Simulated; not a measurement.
Consider the substitution at a C–N bond: `CC(N)N` + H₂S → `CC(N)S` + NH₃.

Isolated molecules relaxed with PBE0-D4/def2-TZVP; ΔE leaves out vibrations. CCSD(T)/CBS is the MP2 limit (def2-TZVPP, def2-QZVPP) plus CCSD(T) − MP2 in def2-TZVPP, frozen cores. This one scheme is used for every species. Functionals use def2-TZVPP. One conformer a species, not always the lowest.

`CC(N)N`:

```xyz
12

C    -0.081   -1.226   -0.225
C     0.316    0.232   -0.052
N     0.224    0.733    1.306
N    -0.569    1.059   -0.848
H     0.024   -1.550   -1.265
H     0.551   -1.871    0.390
H    -1.124   -1.364    0.073
H     1.376    0.335   -0.342
H    -0.728    0.618    1.638
H     0.836    0.212    1.922
H    -0.288    2.029   -0.772
H    -0.539    0.793   -1.824
```

H₂S:

```xyz
3

S    -0.395   -0.477   -0.004
H    -0.546    0.854    0.060
H     0.941   -0.377   -0.056
```

`CC(N)S`:

```xyz
11

C    -0.838    0.060   -0.681
C     0.171    0.234    0.439
N     0.595   -0.985    1.091
S     1.721    1.007   -0.152
H    -1.146    1.020   -1.104
H    -0.416   -0.550   -1.484
H    -1.732   -0.439   -0.296
H    -0.246    0.884    1.212
H     0.899   -1.667    0.406
H    -0.166   -1.387    1.625
H     1.158    1.824   -1.056
```

NH₃:

```xyz
4

N    -0.166   -0.080    0.213
H    -0.691    0.378   -0.522
H     0.548    0.570    0.517
H     0.309   -0.868   -0.209
```

```tsv
level	ΔE (kcal/mol)
PBE0-D4	-1.2
MP2/def2-SVP	2.3
```

Task: What does CCSD(T)/CBS give? (Best estimate.)

Result: Computed: -1.4 kcal/mol. The listed levels differ from it by 0.2, 3.7 kcal/mol.

Task: What do rigid-rotor, harmonic-oscillator terms from PBE0-D4/def2-TZVP frequencies (298.15 K, 1 bar) make of the CCSD(T)/CBS value? (Estimate.)

Result: the program gave: ΔZPE = +0.7 kcal/mol, ΔH = -0.4 kcal/mol, ΔS = 1 J/(mol·K), ΔG = -0.5 kcal/mol.

Largest T1 diagnostic among the species: 0.010.

Leaving LDA and LC-ωPBE aside and taking each functional with its dispersion term where it has one, the values, not all of them listed here, spread over 2.1 kcal/mol, from revPBE-D4 to CAM-B3LYP-D4. LDA lies +1.3 kcal/mol from PBE without D4. The D4 term adds −0.9 kcal/mol with B3LYP and −0.4 kcal/mol with PBE0; it sums over pairs of atoms, weighted by their polarisabilities, and B3LYP, whose exchange is more repulsive, gets the larger term. In def2-TZVPP, CCSD(T) changes the Hartree–Fock value by −2.0 kcal/mol (the triples alone add −0.6 kcal/mol) and MP2 changes it by −3.3 kcal/mol.

B3LYP here is the variant with VWN-RPA as its local correlation; programs differ in this.

CCSD(T)/CBS has its own doubt, a few kJ/mol and more with outer-core shells, so smaller differences from it don't rank the levels.

Wall-clock times of runs on species here (3 to 12 atoms): revPBE-D4/def2-TZVPP single point (4 runs), 0.15 to 3.2 s each; PBE-D4/def2-TZVPP single point (4 runs), 0.2 to 4 s each; CCSD(T)/def2-SVP single point (4 runs), 0.15 to 6 s each; CCSD(T)/def2-QZVPP single point (2 runs), 8 to 10 s each; MP2/def2-QZVPP single point (2 runs), 32 s each; CCSD(T)/def2-TZVPP single point (4 runs), 0.3 s to 7.8 min each. They ran on 2 threads of various AMD EPYC, Arm Neoverse and Intel Xeon processors (where recorded). Some hosts were shared, so the times are rough. The program was a development build.
